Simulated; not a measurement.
# FH4PSi: energy of protonation at one site in Python

Aim: the energy of protonation at one site, for FH4PSi, run from a script.

Program: an electronic-structure code through its Python package. Level of theory: MP2/cc-pVDZ. These are calculated values, not measurements.

## 1. The system

Bond lengths: F1–Si2 1.556 Å, Si2–P3 2.183 Å, Si2–H4 1.475 Å, Si2–H5 1.492 Å, P3–H6 1.429 Å, P3–H7 1.450 Å. Angles: F1–Si2–P3 107.3°, F1–Si2–H4 112.3°, F1–Si2–H5 111.7°, P3–Si2–H4 107.9°, P3–Si2–H5 108.9°, H4–Si2–H5 108.7°, Si2–P3–H6 98.3°, Si2–P3–H7 98.8°, H6–P3–H7 94.1°.

No structure file is read: the coordinates are typed or built in the script.

## 2. Script

File fh4psi_pa.py:

```python
"""Adding a proton to FH4PSi."""

import logging
import sys

import dft as az
import numpy as np

logging.basicConfig(stream=sys.stdout, format="%(levelname)s %(message)s")
log = logging.getLogger("run")
log.setLevel(logging.INFO)

geometry_ang = [
    ("F", (-2.0339, -0.0289, 0.2642)),
    ("Si", (-0.6698, -0.2229, -0.4582)),
    ("P", (0.8804, -0.2486, 1.0792)),
    ("H", (-0.6013, -1.5008, -1.1908)),
    ("H", (-0.3873, 0.891, -1.4099)),
    ("H", (0.8313, 1.1322, 1.4435)),
    ("H", (2.0419, -0.09, 0.2264)),
]
molecule = az.Crystal.molecule()
for symbol, xyz in geometry_ang:
    molecule = molecule.atom(symbol, xyz)

calc = (
    molecule.calculation()
    .basis(gaussian="cc-pVDZ")
    .correlation("mp2")
)
symbols = [site.symbol for site in molecule.cartesian_sites]
start = np.array([site.position_ang for site in molecule.cartesian_sites], dtype=float)
data = calc.relax(force_tolerance=0.01, max_steps=100).run(threads=1).report
end = np.array(data["positions_ang"])

# start the new hydrogen opposite the existing bonds
away = sum((end[2] - end[j]) / np.linalg.norm(end[2] - end[j]) for j in [1, 5, 6]) + np.array([0.15, 0.1, -0.2])
proton = end[2] + 1.4 * away / np.linalg.norm(away)
acid = az.Crystal.molecule()
for symbol, place in zip(symbols, end):
    acid = acid.atom(symbol, place.tolist())
acid = acid.atom("H", proton.tolist())
protonated = (
    acid.calculation()
    .basis(gaussian="cc-pVDZ")
    .correlation("mp2")
    .charge(1)
    .relax(force_tolerance=0.01, max_steps=80)
)
after = protonated.run(threads=1).report
xyz = np.array(after["positions_ang"])
reach = np.linalg.norm(xyz[:-1] - xyz[-1], axis=1)
log.info(f"base {data['free_energy_ev']:.5f} eV, protonated {after['free_energy_ev']:.5f} eV")
log.info(f"the proton ends {reach.min():.3f} A from {symbols[reach.argmin()]}{reach.argmin()}")
log.info(f"electronic proton affinity {(data['free_energy_ev'] - after['free_energy_ev']):.3f} eV")
```

## 3. Running it

Launch:

```
$ python fh4psi_pa.py
```

What it wrote:

```text
INFO base -19916.10997 eV, protonated -19924.74821 eV
INFO the proton ends 1.408 A from P2
INFO electronic proton affinity 8.638 eV
```

Wall time 38 s (1 thread of Arm Neoverse V1, shared host); peak memory 0.23 GiB.

## 4. What the script built

Run 2 starts from these 8 atoms:

```xyz
8

F    -2.127   -0.106    0.217
Si   -0.619   -0.194   -0.461
P     0.917   -0.224    1.204
H    -0.524   -1.469   -1.216
H    -0.490    0.960   -1.385
H     0.927    1.194    1.347
H     1.978   -0.230    0.249
H     0.993   -1.109    2.286
```

## 5. What each run gave

One row for each of the 2 runs:

```tsv
run	system	relax.max_steps	energy (eV)	SCF cycles in all	CPU time (s)
1	FH4PSi	100	-19916.1100	115	19
2	FH5PSi, charge +1	80	-19924.7482	100	18
```

Totals carry meaning only in balanced differences at one level of theory.

## 6. The relaxation of run 1, step by step

The steps of the relaxation:

```
step  energy from step 1 (eV)  largest force component (eV/Å)
   1                   0.0000                          3.5860
   2                  -0.2178                          1.9798
   3                  -0.3105                          0.5537
   4                  -0.3213                          0.1312
   5                  -0.3240                          0.0314
   6                  -0.3245                          0.0097
   7                  -0.3247                          0.0310
   8                  -0.3248                          0.0195
   9                  -0.3248                          0.0026
```

Step 1 is the start.

Before: Bond lengths: F1–Si2 1.556 Å, Si2–P3 2.183 Å, Si2–H4 1.475 Å, Si2–H5 1.492 Å, P3–H6 1.429 Å, P3–H7 1.450 Å. Angles: F1–Si2–P3 107.3°, F1–Si2–H4 112.3°, F1–Si2–H5 111.7°, P3–Si2–H4 107.9°, P3–Si2–H5 108.9°, H4–Si2–H5 108.7°, Si2–P3–H6 98.3°, Si2–P3–H7 98.8°, H6–P3–H7 94.1°.

After: Bond lengths: F1–Si2 1.656 Å, Si2–P3 2.265 Å, Si2–H4 1.484 Å, Si2–H5 1.484 Å, P3–H6 1.425 Å, P3–H7 1.428 Å. Angles: F1–Si2–P3 108.5°, F1–Si2–H4 108.2°, F1–Si2–H5 107.0°, P3–Si2–H4 108.6°, P3–Si2–H5 114.1°, H4–Si2–H5 110.3°, Si2–P3–H6 93.8°, Si2–P3–H7 90.7°, H6–P3–H7 93.8°.

## 7. Path of the relaxation of run 2

Step by step:

| step | E - E(step 1) (eV) | largest force component (eV/Å) |
| --- | --- | --- |
| 1 | 0.0000 | 2.7133 |
| 2 | -0.6868 | 0.9710 |
| 3 | -0.7873 | 0.6095 |
| 4 | -0.8332 | 0.2608 |
| 5 | -0.8383 | 0.1535 |
| 6 | -0.8427 | 0.0559 |
| 7 | -0.8430 | 0.0040 |

Step 1 is the start.

Before: Bond lengths: F1–Si2 1.656 Å, Si2–P3 2.265 Å, Si2–H4 1.484 Å, Si2–H5 1.484 Å, P3–H6 1.425 Å, P3–H7 1.428 Å, P3–H8 1.400 Å. Angles: F1–Si2–P3 108.5°, F1–Si2–H4 108.2°, F1–Si2–H5 107.0°, P3–Si2–H4 108.6°, P3–Si2–H5 114.1°, H4–Si2–H5 110.3°, Si2–P3–H6 93.8°, Si2–P3–H7 90.7°, Si2–P3–H8 127.8°, H6–P3–H7 93.8°, H6–P3–H8 123.4°, H7–P3–H8 118.3°.

After: Bond lengths: F1–Si2 1.630 Å, Si2–P3 2.358 Å, Si2–H4 1.469 Å, Si2–H5 1.469 Å, P3–H6 1.408 Å, P3–H7 1.408 Å, P3–H8 1.408 Å. Angles: F1–Si2–P3 99.8°, F1–Si2–H4 113.1°, F1–Si2–H5 113.2°, P3–Si2–H4 104.3°, P3–Si2–H5 104.3°, H4–Si2–H5 119.2°, Si2–P3–H6 112.4°, Si2–P3–H7 114.3°, Si2–P3–H8 112.6°, H6–P3–H7 105.6°, H6–P3–H8 105.5°, H7–P3–H8 105.6°.

## 8. Outcome

| quantity | value |
| --- | --- |
| electronic proton affinity | 8.638 eV |
| runs compared | 2 |
| moves of the relaxation of run 1 | 8 |
| energy gained in run 1 | 0.325 eV |
| last largest force component of run 1 | 0.0026 eV/Å |
| moves of the relaxation of run 2 | 6 |
| energy gained in run 2 | 0.843 eV |
| last largest force component of run 2 | 0.0040 eV/Å |

Run 1: After 8 moves the largest shift is 0.155 Å, of atom 7 (H). Run 2: After 6 moves the largest shift is 0.361 Å, of atom 7 (H). The proton is put on one chosen atom, which needn't be the most basic site, so the molecule's proton affinity can be higher; the ends are stationary points, not checked by frequencies, and zero-point and thermal terms count only where printed.
